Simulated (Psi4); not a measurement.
# M06-L/def2-SVPD run of BPH5F (SMILES [BH3-][PH2+]F)

What is the vertical singlet–triplet gap of BPH5F at M06-L/def2-SVPD? 

The results are computed with Psi4 1.11.

6 further runs of the same task are left out: 3 that didn't finish, 3 set aside as unsound or not needed.

## Step 1: The system as given

BPH5F has 8 atoms, charge 0, and is taken as a singlet. As SMILES, `[BH3-][PH2+]F`. The coordinates come from a GFN2-xTB relaxation.

Bond lengths: B1–P2 1.898 Å, P2–F3 1.617 Å, B1–H4 1.190 Å, B1–H5 1.190 Å, B1–H6 1.187 Å, P2–H7 1.396 Å, P2–H8 1.395 Å. Some angles: B1–P2–F3 111.9°, B1–P2–H7 125.3°, B1–P2–H8 125.4°, F3–P2–H7 95.1°, F3–P2–H8 95.1°, P2–B1–H4 104.6°, P2–B1–H5 104.5°, P2–B1–H6 105.6°, H7–P2–H8 96.7°, H4–B1–H5 114.0°.

## Step 2: Energy and forces at M06-L/def2-SVPD

Contents of bfh5p.json:

```json
{
 "schema_name": "qcschema_input",
 "schema_version": 1,
 "molecule": {
  "schema_name": "qcschema_molecule",
  "schema_version": 2,
  "symbols": ["B", "P", "F", "H", "H", "H", "H", "H"],
  "geometry": [-0.99231409, 1.65281116, -0.8465973, 0.54424112, -1.15182587, 0.77854827, 2.88986368, -2.25706999, -0.83675183, -1.69514103, 0.84480206, -2.82342091, 0.65331612, 3.1753257, -1.01389476, -2.66576105, 2.28902525, 0.50542615, 1.85845116, -1.05561991, 3.062887, -0.59265591, -3.49744842, 1.17378449],
  "molecular_charge": 0,
  "molecular_multiplicity": 1,
  "fix_symmetry": "c1",
  "fix_com": true,
  "fix_orientation": true
 },
 "driver": "gradient",
 "model": {
  "method": "m06-l",
  "basis": "def2-SVPD"
 },
 "keywords": {
  "puream": true,
  "e_convergence": 1e-09,
  "d_convergence": 1e-08,
  "scf_type": "pk",
  "dft_radial_points": 99,
  "dft_spherical_points": 590,
  "scf_properties": ["MAYER_INDICES", "WIBERG_LOWDIN_INDICES", "LOWDIN_CHARGES"]
 }
}
```

Command:

```console
$ psi4 --qcschema bfh5p.json -n 1 --memory 1600MB
```

stdout:

```text
[...]
  Running in c1 symmetry.
[...]
  Nuclear repulsion =  113.265955074095785
[...]
  Multiplicity = 1
[...]
  Nalpha       = 17
  Nbeta        = 17
[...]
    Number of basis functions: 107
[...]
   @RKS iter   1:  -468.61370213815866   -1.21510e-01   5.61132e-03 ADIIS/DIIS
[...]
   @RKS iter  12:  -468.83531715312569   -3.63798e-12   7.31886e-09 DIIS
[...]
    Orbital Energies [Eh]
    ---------------------
    Doubly Occupied:
       1A    -76.862537     2A    -24.538458     3A     -6.631919
       4A     -6.598445     5A     -4.749338     6A     -4.743269
       7A     -4.738913     8A     -1.191712     9A     -0.667895
      10A     -0.503006    11A     -0.484020    12A     -0.466326
      13A     -0.412874    14A     -0.371432    15A     -0.308137
      16A     -0.295407    17A     -0.289825
[...]
  @RKS Final Energy:  -468.83531715312569
   => Energetics <=
    Nuclear Repulsion Energy =            113.2659550740957854
    One-Electron Energy =                -871.1997647754809577
    Two-Electron Energy =                 328.7524178139034348
    DFT Exchange-Correlation Energy =     -39.6539252656439984
    Empirical Dispersion Energy =           0.0000000000000000
    VV10 Nonlocal Energy =                  0.0000000000000000
    Total Energy =                       -468.8353171531256862
[...]
 Multipole Moments:
 ------------------------------------------------------------------------------------
     Multipole            Electronic (a.u.)      Nuclear  (a.u.)        Total (a.u.)
 ------------------------------------------------------------------------------------
 L = 1.  Multiply by 2.5417464519 to convert [e a0] to [Debye]
 Dipole X            :        -26.6925756           26.7690288            0.0764532
 Dipole Y            :         26.7609579          -27.5708775           -0.8099196
 Dipole Z            :          0.1262153            0.8192531            0.9454684
 Magnitude           :                                                    1.2472872
[...]
  -Total Gradient:
     Atom            X                  Y                   Z
    ------   -----------------  -----------------  -----------------
       1       -0.003220014907     0.008188130176    -0.006249385685
       2       -0.007902952139    -0.003748842690     0.014733897269
       3       -0.005202744815     0.000170268465     0.006545505851
       4        0.002915011959     0.007183210208     0.007938696753
       5       -0.009634591148    -0.005319249537    -0.001713858465
       6        0.009702049523    -0.002638373479    -0.009228957342
       7        0.000782765676    -0.007926818263    -0.010703580600
       8        0.012764010454     0.004077197850    -0.001566307656
[...]
```

The result, in JSON:

```text
{
 "driver": "gradient",
 "model": {
  "method": "m06-l",
  "basis": "def2-SVPD"
 },
 "success": true,
 "return_result": [-0.003220014907086663, 0.008188130176239192, -0.0062493856845215676, -0.007902952139272335, -0.0037488426896453153, 0.014733897268998507, -0.005202744814807425, 0.00017026846515781624, 0.0065455058505808905, 0.002915011959130756, 0.00718321020834866, 0.007938696753367586, -0.009634591147946209, -0.005319249537231147, -0.0017138584649684097, 0.009702049522852696, -0.002638373478984761, -0.00922895734173261, 0.0007827656759582524, -0.007926818263425884, -0.010703580599768558, 0.01276401045405462, 0.00407719785039401, -0.0015663076558951813],
 "properties": {
  "calcinfo_nbasis": 107,
  "calcinfo_nmo": 107,
  "calcinfo_nalpha": 17,
  "calcinfo_nbeta": 17,
  "calcinfo_natom": 8,
  "nuclear_repulsion_energy": 113.26595507409579,
  "return_energy": -468.8353171531257,
  "return_gradient": [-0.003220014907086663, 0.008188130176239192, -0.0062493856845215676, -0.007902952139272335, -0.0037488426896453153, 0.014733897268998507, -0.005202744814807425, 0.00017026846515781624, 0.0065455058505808905, 0.002915011959130756, 0.00718321020834866, 0.007938696753367586, -0.009634591147946209, -0.005319249537231147, -0.0017138584649684097, 0.009702049522852696, -0.002638373478984761, -0.00922895734173261, 0.0007827656759582524, -0.007926818263425884, -0.010703580599768558, 0.01276401045405462, 0.00407719785039401, -0.0015663076558951813],
  "scf_one_electron_energy": -871.199764775481,
  "scf_two_electron_energy": 328.75241781390343,
  "scf_xc_energy": -39.653925265644,
  "scf_dipole_moment": [0.0764531959326149, -0.8099195635813565, 0.945468388402757],
  "scf_total_energy": -468.8353171531257,
  "scf_total_gradient": [-0.003220014907086663, 0.008188130176239192, -0.0062493856845215676, -0.007902952139272335, -0.0037488426896453153, 0.014733897268998507, -0.005202744814807425, 0.00017026846515781624, 0.0065455058505808905, 0.002915011959130756, 0.00718321020834866, 0.007938696753367586, -0.009634591147946209, -0.005319249537231147, -0.0017138584649684097, 0.009702049522852696, -0.002638373478984761, -0.00922895734173261, 0.0007827656759582524, -0.007926818263425884, -0.010703580599768558, 0.01276401045405462, 0.00407719785039401, -0.0015663076558951813],
  "scf_iterations": 12
 }
}
```

Run time: 1.8 min. Hardware: 1 thread of AMD EPYC 7R43 (Zen 3), shared host; peak memory 0.62 GiB.

## Step 3: The triplet at the same level

Contents of input.in:

```
memory 1.6 GB

molecule {
  0 3
  B
  P 1 r2
  F 2 r3 1 a3
  H 1 r4 2 a4 3 d4
  H 1 r5 4 a5 2 d5
  H 1 r6 5 a6 4 d6
  H 2 r7 3 a7 1 d7
  H 2 r8 7 a8 3 d8

  r2 = 1.898271
  r3 = 1.616609
  a3 = 111.85161
  r4 = 1.189728
  a4 = 104.55192
  d4 = 60.05579
  r5 = 1.189665
  a5 = 114.00334
  d5 = 113.44959
  r6 = 1.187194
  a6 = 113.50339
  d6 = -132.02789
  r7 = 1.395524
  a7 = 95.08155
  d7 = -131.31326
  r8 = 1.395132
  a8 = 96.7478
  d8 = 95.73775
  symmetry c1
  no_reorient
  no_com
}

set reference uks
set puream true
set e_convergence 1e-09
set d_convergence 1e-08
set scf_type pk
set dft_radial_points 99
set dft_spherical_points 590
set maxiter 200

result, w = gradient('m06-l/def2-SVPD', return_wfn=True)
oeprop(w, 'MULLIKEN_CHARGES', 'DIPOLE', 'QUADRUPOLE', title='M06-L')
print_variables()
```

Command:

```console
$ psi4 -n 1 input.in input.out
```

input.out:

```text
[...]
  Running in c1 symmetry.
[...]
  Nuclear repulsion =  113.265936715469877
[...]
  Multiplicity = 3
[...]
  Nalpha       = 18
  Nbeta        = 16
[...]
    Number of basis functions: 107
[...]
   @UKS iter   1:  -468.30572199655910    1.86470e-01   5.62507e-03 DIIS/ADIIS
[...]
   @UKS iter  21:  -468.61565855634711   -1.19371e-12   6.31620e-09 DIIS
[...]
   @S^2 Observed:                2.007152678E+00
[...]
  @UKS Final Energy:  -468.61565855634711
   => Energetics <=
    Nuclear Repulsion Energy =            113.2659367154698771
    One-Electron Energy =                -870.9214787774175193
    Two-Electron Energy =                 328.6595176241447689
    DFT Exchange-Correlation Energy =     -39.6196341185441838
    Empirical Dispersion Energy =           0.0000000000000000
    VV10 Nonlocal Energy =                  0.0000000000000000
    Total Energy =                       -468.6156585563471140
[...]
  -Total Gradient:
     Atom            X                  Y                   Z
    ------   -----------------  -----------------  -----------------
       1        0.000285953242     0.013572644063     0.054304749607
       2       -0.000469678891    -0.086522391989    -0.027320654100
       3        0.000023990001     0.062647056527    -0.016734612636
       4        0.011620630842     0.010494693107    -0.008705095331
       5       -0.011792171565     0.010718922405    -0.008928193914
       6        0.000085905612    -0.024831635820    -0.010291778968
       7       -0.022208427551     0.006913289779     0.008880864471
       8        0.022454660744     0.006836484366     0.008799834310
[...]
 Multipole Moments:
 ------------------------------------------------------------------------------------
     Multipole            Electronic (a.u.)      Nuclear  (a.u.)        Total (a.u.)
 ------------------------------------------------------------------------------------
 L = 1.  Multiply by 2.5417464519 to convert [e a0] to [Debye]
 Dipole X            :         -0.0010321            0.0025777            0.0015456
 Dipole Y            :         -2.6842568            3.0465972            0.3623404
 Dipole Z            :          3.2234634           -3.0300212            0.1934421
 Magnitude           :                                                    0.4107467
 L = 2.  Multiply by 1.3450342976 to convert [e a0^2] to [Debye ang]
 Quadrupole XX       :        -34.6406365           14.8800632          -19.7605733
 Quadrupole XY       :         -0.0064536            0.0051831           -0.0012705
[...]
```

Wall time 3.4 min (1 thread of AMD EPYC 7R43 (Zen 3), shared host); peak memory 0.63 GiB.

## Step 4: What came out

Level: M06-L/def2-SVPD.

| quantity | value |
| --- | --- |
| singlet: total energy | -468.83532 Eh |
| singlet: dipole moment | 3.17 D |
| singlet: HOMO energy | -7.89 eV |
| singlet: LUMO energy | -1.84 eV |
| singlet: HOMO–LUMO gap | 6.04 eV |
| singlet: largest force on an atom | 0.881 eV/Å |
| triplet: total energy | -468.61566 Eh |
| triplet: dipole moment | 1.04 D |
| triplet: HOMO energy (highest over α and β) | -2.45 eV |
| triplet: ⟨S²⟩ | 2.007 |
| triplet: largest force on an atom | 4.666 eV/Å |
| vertical energy of the triplet above the singlet | 5.977 eV |

In words: At this shape the triplet lies 5.98 eV (138 kcal/mol) above the singlet. The largest force (singlet) is 0.88 eV/Å: the shape isn't a stationary point for this species at this level.
